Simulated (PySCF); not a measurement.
Isomers of C5H7N, mass 81.058 u with the commonest isotopes. The calculation used PBE0-D3(BJ)/def2-SVP geometry optimisation, gas phase in PySCF. One conformer each, none proved a minimum here; rigid rotors.

Question: Order these by rotational constant A, smallest first.
A. `[CH3:1]/[CH:2]=[CH:3]\[CH2:4][C:5]#[N:6]` with C2–C3–C4–C5 -122°
B. `[CH2:1]=[CH:2][C@@H:3]([CH3:4])[C:5]#[N:6]` with C1–C2–C3–C4 116° (2-methyl-3-butenenitrile)
C. 2-methyl-1H-pyrrole, `Cc1ccc[nH]1`
D. `[CH:1]#[C:2]/[CH:3]=[CH:4]/[CH2:5][NH2:6]` with C3–C4–C5–N6 117°, C4–C5–N6–H 62° and -54°
E. `[CH2:1]=[N:2][C@:3]12[CH2:4][C@H:5]1[CH2:6]2` with C1–N2–C3–C4 -169°
F. `[N:1]#[C:2][CH2:3][CH:4]1[CH2:5][CH2:6]1` with C2–C3–C4–C5 154° (cyclopropylacetonitrile)
G. `[CH2:1]=[C:2]([CH3:3])[CH2:4][C:5]#[N:6]` with C1–C2–C4–C5 121° (methallyl cyanide)

Answer: B (5410 MHz), G (6791 MHz), E (8208 MHz), C (8593 MHz), A (9860 MHz), F (10975 MHz), D (17208 MHz).

Question: Order these by rotational constant B, smallest first.
A. `[CH2:1]=[C:2]([CH3:3])[CH2:4][C:5]#[N:6]` with C1–C2–C4–C5 121° (methallyl cyanide)
B. `[CH2:1]=[N:2][C@H:3]1[CH2:4][C:5]1=[CH2:6]` with C1–N2–C3–C4 151°
C. `[CH2:1]=[N:2][C@:3]12[CH2:4][C@H:5]1[CH2:6]2` with C1–N2–C3–C4 -169°
D. `[N:1]#[C:2][CH2:3][CH:4]1[CH2:5][CH2:6]1` with C2–C3–C4–C5 154°
E. `[CH2:1]=[CH:2][C@@H:3]([CH3:4])[C:5]#[N:6]` with C1–C2–C3–C4 116° (2-methyl-3-butenenitrile)
F. `[CH:1]#[C:2]/[CH:3]=[CH:4]/[CH2:5][NH2:6]` with C3–C4–C5–N6 117°, C4–C5–N6–H 62° and -54°
G. `[CH3:1]/[CH:2]=[CH:3]\[CH2:4][C:5]#[N:6]` with C2–C3–C4–C5 -122°
H. `Cc1ccc[nH]1` (2-methyl-1H-pyrrole)

Answer: F (1384 MHz), G (1683 MHz), D (1994 MHz), A (2339 MHz), B (2452 MHz), E (2616 MHz), C (3154 MHz), H (3446 MHz).

Question: Order these by dipole moment, smallest first.
A. 2-methyl-1H-pyrrole (`Cc1ccc[nH]1`)
B. `[CH2:1]=[C:2]([CH3:3])[CH2:4][C:5]#[N:6]` with C1–C2–C4–C5 121°
C. `[CH:1]#[C:2]/[CH:3]=[CH:4]/[CH2:5][NH2:6]` with C3–C4–C5–N6 117°, C4–C5–N6–H 62° and -54°
D. `[CH3:1]/[CH:2]=[CH:3]\[CH2:4][C:5]#[N:6]` with C2–C3–C4–C5 -122°
E. `[CH2:1]=[N:2][C@:3]12[CH2:4][C@H:5]1[CH2:6]2` with C1–N2–C3–C4 -169°
F. `[N:1]#[C:2][CH2:3][CH:4]1[CH2:5][CH2:6]1` with C2–C3–C4–C5 154° (cyclopropylacetonitrile)

Answer: C (0.77 D), E (1.19 D), A (2.13 D), B (3.62 D), F (3.95 D), D (4.22 D).

```csv
SMILES,point group,Ia (u·Å²),Ib (u·Å²),Ic (u·Å²),κ,μa (D),μb (D),μc (D)
N#CCC1CC1,C1,46.05,253.43,277.27,-0.96,3.59,1.62,0.31
C#C/C=C/CN,C1,29.37,365.15,374.66,-1.00,0.14,0.70,0.29
Cc1ccc[nH]1,Cs,58.81,146.67,202.29,-0.69,1.08,1.83,0.00
C=C(C)CC#N,C1,74.42,216.04,255.42,-0.85,3.17,0.72,1.58
C/C=C\CC#N,C1,51.26,300.28,312.89,-0.98,3.85,0.24,1.71
C=N[C@]12C[C@H]1C2,C1,61.57,160.26,193.81,-0.81,0.09,1.18,0.12
C=C[C@@H](C)C#N,C1,93.41,193.18,263.32,-0.60,3.25,2.06,0.47
C=N[C@H]1CC1=C,C1,62.18,206.08,246.24,-0.87,0.23,0.18,1.26
```

Run times: 8 timed runs behind this (PBE0-D3(BJ)/def2-SVP geometry optimisation; inputs of 13 atoms) took 21 to 67 s of wall time each (median 46 s), on one thread of various Arm Neoverse and Intel Xeon processors (where recorded). Some hosts were shared with other jobs.
